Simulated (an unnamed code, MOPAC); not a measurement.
Reaction (SMILES): CN(C)C [N,N-dimethylmethanamine] + H+ → [NH+](C)(C)C (at N, the best of the heteroatom sites tried; carbon was not tried)

Wanted: proton affinity (enthalpy at 298 K), in kcal/mol. Positive where the reaction releases energy. Terms: valence correlation only; no spin-orbit coupling; six Cartesian d functions in 6-31G* and its kin unless marked 5d; no dispersion term unless named; non-relativistic. CBS marks a two-point X^-3 extrapolation of the correlation energy; Hartree-Fock from the larger set. [CCSD(T)-MP2]/basis is that difference in the basis named. Ab initio and DFT rows: single points at B3LYP-D3(BJ) geometries (unnamed code), with unscaled harmonic terms from B3LYP/6-31G* at its own minima. Semi-empirical rows: MOPAC heats of formation at their own minima for 298 K, the proton's as measured.

| species | coefficient | E at B3LYP/6-31G* (unnamed code), Eh | E at wB97M-V/def2-TZVPD (unnamed code), Eh | H(298 K) - E, kcal/mol | heat of formation at MNDO (MOPAC), kcal/mol |
|---|---|---|---|---|---|
| CN(C)C | +1 | -174.47423 | -174.43199 | 79.98 | -2.84 |
| H+ | +1 | 0.00000 | 0.00000 | 1.48 | 365.69 |
| C[NH+](C)C | -1 | -174.85085 | -174.80089 | 89.95 | 167.18 |

Coupled cluster (unnamed code) is a level with limits of its own, used here on species with T1 under 0.025 (0.045 for open shells) and stable references: RI-MP2/CBS(cc-pVTZ,cc-pVQZ)+[CCSD(T)-MP2]/cc-pVDZ. Value to compare with, RI-MP2/CBS(cc-pVTZ,cc-pVQZ)+[CCSD(T)-MP2]/cc-pVDZ (unnamed code): 227.1 kcal/mol. 1 Eh = 627.5095 kcal/mol.

Q: Work the quantity out at each level, and compare with RI-MP2/CBS(cc-pVTZ,cc-pVQZ)+[CCSD(T)-MP2]/cc-pVDZ (unnamed code).

A: 
- B3LYP/6-31G*: the sum of coefficient times E is 0.37662 Eh, or 236.33 kcal/mol; the thermal terms add -8.49. Result: 227.8 kcal/mol. Its difference against RI-MP2/CBS(cc-pVTZ,cc-pVQZ)+[CCSD(T)-MP2]/cc-pVDZ (unnamed code) is 0.7 kcal/mol.
- wB97M-V/def2-TZVPD: the sum of coefficient times E is 0.36890 Eh, or 231.49 kcal/mol; the thermal terms add -8.49. Result: 223.0 kcal/mol. Its difference against RI-MP2/CBS(cc-pVTZ,cc-pVQZ)+[CCSD(T)-MP2]/cc-pVDZ (unnamed code) is -4.1 kcal/mol.
- MNDO: the sum of coefficient times heat of formation is 195.67 kcal/mol; it needs no thermal term. Its difference against RI-MP2/CBS(cc-pVTZ,cc-pVQZ)+[CCSD(T)-MP2]/cc-pVDZ (unnamed code) is -31.4 kcal/mol.
